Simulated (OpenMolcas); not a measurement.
# A workflow on CH4BO (SMILES [BH]OC)

Aim: a single-point energy (ROHF/ANO-RCC-MB), then the excited states (CASSCF(3,3)/ANO-RCC-VTZP), then the vertical excitations (MC-PDFT[tPBE](3,3)/ANO-RCC-VTZP), then the vertical excitations (CASSCF(3,3)/ANO-RCC-VTZP), then the excited states (MC-PDFT[ftPBE](3,3)/ANO-RCC-VTZP), then energy and forces (CASSCF(3,3)/ANO-RCC-VTZP) of CH4BO. 

Program for the calculation: OpenMolcas 26.06.

1 further run of the same task is left out (it didn't finish).

## 1. The structure to begin with

CH4BO: 7 atoms, total charge 0, spin state doublet. SMILES: `[BH]OC`. The shape is that of a PBE0-D4/def2-TZVP optimisation. This is one conformer, not always the lowest.

Bond lengths: B1–O2 1.320 Å, O2–C3 1.426 Å, B1–H4 1.207 Å, C3–H5 1.093 Å, C3–H6 1.090 Å, C3–H7 1.090 Å. Angles: B1–O2–C3 124.1°, O2–B1–H4 124.7°, O2–C3–H5 110.9°, O2–C3–H6 108.4°, O2–C3–H7 108.4°, H5–C3–H6 109.9°, H5–C3–H7 109.9°, H6–C3–H7 109.2°.

## 2. A single-point energy at ROHF/ANO-RCC-MB (DKH2) (run 1)

File step1.input:

```
&GATEWAY
XBAS
B.ANO-RCC-MB
O.ANO-RCC-MB
C.ANO-RCC-MB
H.ANO-RCC-MB
End of Basis
ZMAT
B1
O2 1 1.319808
C3 2 1.425751 1 124.08362
H4 1 1.207392 2 124.6639 3 -0.0043
H5 3 1.092702 2 110.93138 1 0.00606
H6 3 1.090499 5 109.89691 2 -119.91651
H7 3 1.090495 6 109.17339 5 120.60492
End of ZMAT
&SEWARD
Relativistic = R02E00
&SCF
UHF
Spin = 2
PrOrbitals = 1
&RASSCF
FileOrb = $Project.UnaOrb
Spin = 2
Nactel = 1 0 0
Inactive = 11
Ras2 = 1
OutOrbitals = Canonical
OrbListing = Nothing
```

Launch:

```bash
$ export MOLCAS_MEM=1860
$ pymolcas step1.input > step1.log
```

The log of the run, shortened:

```text
--- Start Module: gateway ---
[...]
--- Stop Module: gateway /rc=_RC_ALL_IS_WELL_ ---
[...]
      Basis functions           19
[...]
--- Start Module: scf ---
[...]
       Convergence after  13 Iterations
[...]
::    Total SCF energy                               -139.6246795030
[...]
      Total spin, S                                     0.5026733751
[...]
--- Stop Module: scf /rc=_RC_ALL_IS_WELL_ ---
[...]
--- Start Module: rasscf ---
[...]
      Number of active orbitals                  1
[...]
      Spin quantum number                      0.5
[...]
      Active orbitals                            1
[...]
      Number of CSFs                             1
[...]
      Number of root(s) required                 1
[...]
      Convergence after  7 iterations
[...]
      printout of CI-coefficients larger than  0.05 for root  1
      energy=    -139.623967
      conf/sym  1     Coeff  Weight
             1  u   1.00000 1.00000
      Natural orbitals and occupation numbers for root  1
      sym 1:   1.000000
      ************************************************************************************************************************
      *                                                    Final results                                                     *
[...]
::    RASSCF root number  1 Total energy:   -139.62396708
[...]
      Total electronic charge=   23.000000
      Total            charge=   -0.000000
[...]
      Dipole Moment (debye):
      Origin of the operator (angstrom)=    0.4559    0.0000    1.2290
                   X=  1.6789E+00               Y=  7.1500E-06               Z=  8.1475E-01           Total=  1.8661E+00
      Quadrupole Moment (debye*angstrom):
[...]
--- Stop Module: rasscf /rc=_RC_ALL_IS_WELL_ ---
[...]
```

Run time: 4.5 s. Hardware: 1 thread of Intel Xeon Platinum 8259CL at 2.50GHz (Skylake/Cascade Lake), shared host; peak memory 0.38 GiB.

## 3. The vertical excitations at CASSCF(3,3)/ANO-RCC-VTZP (DKH2, RICD fitting, 5 states averaged) (run 2)

File step2.inp:

```
>>> EXPORT MOLCAS_PRINT=2
&GATEWAY
XBAS
B.ANO-RCC-MB
O.ANO-RCC-MB
C.ANO-RCC-MB
H.ANO-RCC-MB
End of Basis
ZMAT
B1
O2 1 1.319808
C3 2 1.425751 1 124.08362
H4 1 1.207392 2 124.6639 3 -0.0043
H5 3 1.092702 2 110.93138 1 0.00606
H6 3 1.090499 5 109.89691 2 -119.91651
H7 3 1.090495 6 109.17339 5 120.60492
End of ZMAT
&SEWARD
Relativistic=R02E00
&RASSCF
FileOrb=$CurrDir/step1.RasOrb
Alter=2
1 9 11
1 13 18
Spin=2
Nactel=3 0 0
Inactive=10
Ras2=3
CIRoot=5 5 1
OrbListing=Nothing
>>> COPY $Project.RunFile RUNFIL1
>>> COPY $Project.RasOrb INPORB
&GATEWAY
XBAS
B.ANO-RCC-VTZP
O.ANO-RCC-VTZP
C.ANO-RCC-VTZP
H.ANO-RCC-VTZP
End of Basis
ZMAT
B1
O2 1 1.319808
C3 2 1.425751 1 124.08362
H4 1 1.207392 2 124.6639 3 -0.0043
H5 3 1.092702 2 110.93138 1 0.00606
H6 3 1.090499 5 109.89691 2 -119.91651
H7 3 1.090495 6 109.17339 5 120.60492
End of ZMAT
RICD
&SEWARD
Relativistic=R02E00
>>> COPY $Project.RunFile RUNFIL2
&EXPBAS
&RASSCF
FileOrb=$Project.ExpOrb
Spin=2
Nactel=3 0 0
Inactive=10
Ras2=3
CIRoot=5 5 1
OrbListing=Nothing
OrbAppear=Compact
```

Launch:

```bash
$ export MOLCAS_MEM=1860
$ pymolcas step2.inp > step2.log
```

The log of the run, shortened:

```text
--- Start Module: gateway ---
[...]
--- Stop Module: gateway /rc=_RC_ALL_IS_WELL_ ---
[...]
      Basis functions           19
[...]
      Number of active orbitals                  3
[...]
      Spin quantum number                      0.5
[...]
      Active orbitals                            3
[...]
      Number of CSFs                             8
[...]
      Number of root(s) required                 5
[...]
      Convergence after 38 iterations
[...]
      printout of CI-coefficients larger than  0.05 for root  1
      energy=    -139.599429
      conf/sym  111     Coeff  Weight
             1  2u0   0.99339 0.98682
             2  u20  -0.11303 0.01277
[...]
      Natural orbitals and occupation numbers for root  1
      sym 1:   1.999502   0.999705   0.000792
      Natural orbitals and occupation numbers for root  2
      sym 1:   1.985146   0.014854   1.000001
      Natural orbitals and occupation numbers for root  3
      sym 1:   1.001109   1.811388   0.187504
[...]
::    RASSCF root number  1 Total energy:   -139.59942935
::    RASSCF root number  2 Total energy:   -139.48925795
[...]
      Basis functions          146
[...]
      Convergence after 44 iterations
[...]
      Natural orbitals and occupation numbers for root  2
      sym 1:   1.991087   0.016234   0.992679
      Natural orbitals and occupation numbers for root  3
      sym 1:   1.018149   1.915690   0.066161
      Natural orbitals and occupation numbers for root  4
      sym 1:   1.097447   1.000000   0.902552
      Natural orbitals and occupation numbers for root  5
      sym 1:   1.391043   1.000000   0.608957
      ************************************************************************************************************************
      *                                                    Final results                                                     *
[...]
::    RASSCF root number  2 Total energy:   -139.70094862
::    RASSCF root number  3 Total energy:   -139.56401394
::    RASSCF root number  4 Total energy:   -139.53936140
::    RASSCF root number  5 Total energy:   -139.47494800
[...]
      Total electronic charge=   23.000000
      Total            charge=   -0.000000
[...]
      Dipole Moment (debye):
      Origin of the operator (angstrom)=    0.4559    0.0000    1.2290
                   X=  2.5244E+00               Y=  7.9299E-05               Z=  5.2836E+00           Total=  5.8557E+00
      Quadrupole Moment (debye*angstrom):
[...]
```

Run time: 61 s. Hardware: 1 thread of Intel Xeon Platinum 8259CL at 2.50GHz (Skylake/Cascade Lake), shared host; peak memory 0.38 GiB.

The roots found:

| excited state | energy (eV) |
| --- | --- |
| 1 | 3.415 |
| 2 | 7.141 |
| 3 | 7.812 |
| 4 | 9.564 |

## 4. The excited states at MC-PDFT[tPBE](3,3)/ANO-RCC-VTZP (DKH2, RICD fitting, 5 states averaged) (run 3)

File step3.input:

```
* CH4BO MC-PDFT
>>> EXPORT MOLCAS_PRINT=2
&GATEWAY
XBAS
B.ANO-RCC-VTZP
O.ANO-RCC-VTZP
C.ANO-RCC-VTZP
H.ANO-RCC-VTZP
End of Basis
ZMAT
B1
O2 1 1.319808
C3 2 1.425751 1 124.08362
H4 1 1.207392 2 124.6639 3 -0.0043
H5 3 1.092702 2 110.93138 1 0.00606
H6 3 1.090499 5 109.89691 2 -119.91651
H7 3 1.090495 6 109.17339 5 120.60492
End of ZMAT
RICD
&SEWARD
Relativistic = R02E00
GridInput
Grid=UltraFine
End of Grid
&RASSCF
FileOrb = $CurrDir/step2.RasOrb
Spin = 2
Nactel = 3 0 0
Inactive = 10
Ras2 = 3
CIRoot = 5 5 1
OrbListing = Nothing
OrbAppear = Compact
&MCPDFT
KSDFT = T:PBE
```

Launch:

```bash
$ export MOLCAS_MEM=1860
$ pymolcas step3.input > step3.log
```

The log of the run, shortened:

```text
--- Start Module: gateway ---
[...]
--- Stop Module: gateway /rc=_RC_ALL_IS_WELL_ ---
[...]
      Basis functions          146
[...]
--- Start Module: rasscf ---
[...]
      Number of active orbitals                  3
[...]
      Spin quantum number                      0.5
[...]
      Active orbitals                            3
[...]
      Number of CSFs                             8
[...]
      Number of root(s) required                 5
[...]
      Convergence after  4 iterations
[...]
      printout of CI-coefficients larger than  0.05 for root  1
      energy=    -139.826432
      conf/sym  111     Coeff  Weight
             1  2u0  -0.95786 0.91750
             4  udu   0.18150 0.03294
             6  uud  -0.21749 0.04730
[...]
      Natural orbitals and occupation numbers for root  1
      sym 1:   1.983258   1.000000   0.016742
      Natural orbitals and occupation numbers for root  2
      sym 1:   1.991087   0.016234   0.992679
      Natural orbitals and occupation numbers for root  3
      sym 1:   1.018149   1.915690   0.066161
      Natural orbitals and occupation numbers for root  4
      sym 1:   1.097446   1.000000   0.902554
      Natural orbitals and occupation numbers for root  5
      sym 1:   1.391046   1.000000   0.608954
      ************************************************************************************************************************
      *                                                    Final results                                                     *
[...]
::    RASSCF root number  1 Total energy:   -139.82643218
::    RASSCF root number  2 Total energy:   -139.70094803
[...]
      Total electronic charge=   23.000000
      Total            charge=   -0.000000
[...]
      Dipole Moment (debye):
      Origin of the operator (angstrom)=    0.4559    0.0000    1.2290
                   X=  2.5244E+00               Y=  8.3221E-05               Z=  5.2836E+00           Total=  5.8557E+00
      Quadrupole Moment (debye*angstrom):
[...]
--- Stop Module: rasscf /rc=_RC_ALL_IS_WELL_ ---
[...]
--- Start Module: mcpdft ---
[...]
::    MCPDFT root number  2 Total energy:   -140.33077857
::    MCPDFT root number  3 Total energy:   -140.17210520
::    MCPDFT root number  4 Total energy:   -140.15541006
::    MCPDFT root number  5 Total energy:   -140.14476791
--- Stop Module: mcpdft /rc=_RC_ALL_IS_WELL_ ---
[...]
```

It took 63 s on 1 thread of Intel Xeon Platinum 8259CL at 2.50GHz (Skylake/Cascade Lake), shared host; peak memory 0.15 GiB.

The roots found:

| excited state | energy (eV) |
| --- | --- |
| 1 | 3.114 |
| 2 | 7.432 |
| 3 | 7.886 |
| 4 | 8.176 |

(Part 1 of 2 ends here.)
